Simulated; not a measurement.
Input (wB97X/def2-TZVPD):

Input:
```yaml
crystal:
  periodic: [false, false, false]
  atoms:
    - {symbol: N, position_ang: [-0.00137296, 0.00074284, 0.13475849]}
    - {symbol: H, position_ang: [-0.59116864, -0.73444759, -0.31645313]}
    - {symbol: H, position_ang: [-0.33410731, 0.87934856, -0.32272996]}
    - {symbol: H, position_ang: [0.93488669, -0.15010084, -0.30412632]}
basis:
  gaussian:
    orbitals: def2-TZVPD
hamiltonian:
  xc: {name: wB97X}
```

Output:

```
WARN dft: RAYON_NUM_THREADS=1 ignored (pool sized by the plan → 1); use --threads N
Functional definition: wB97X
integrals: 0.01 GiB planned
332 factors; their error is unknown
integrals: 0.04 GiB planned
147 factors; integrals over basis functions are off by at most 6.1e-6 eV
mean field: 0.13 GiB planned
mean field evaluation 1: about -1535.8301 eV, gradient 4.2e1 eV
mean field evaluation 2: about -1536.1712 eV, gradient 4.0e1 eV
mean field evaluation 4: about -1539.1703 eV, gradient 2.7e-1 eV
mean field evaluation 8: about -1539.1638 eV, gradient 4.4e-3 eV
mean field -1539.16375681 eV, -56.5632247799 hartree, gradient 6.4e-5 eV, S^2 0.000000; 0 other end points of the search recorded, 0 dependent functions left out
reference -1539.16373463 eV, -56.5632239652 hartree; 5, 5 occupied and 59, 59 virtual orbitals, 332 factors
Total energy: -1539.16373463 eV, -56.5632239652 hartree
```
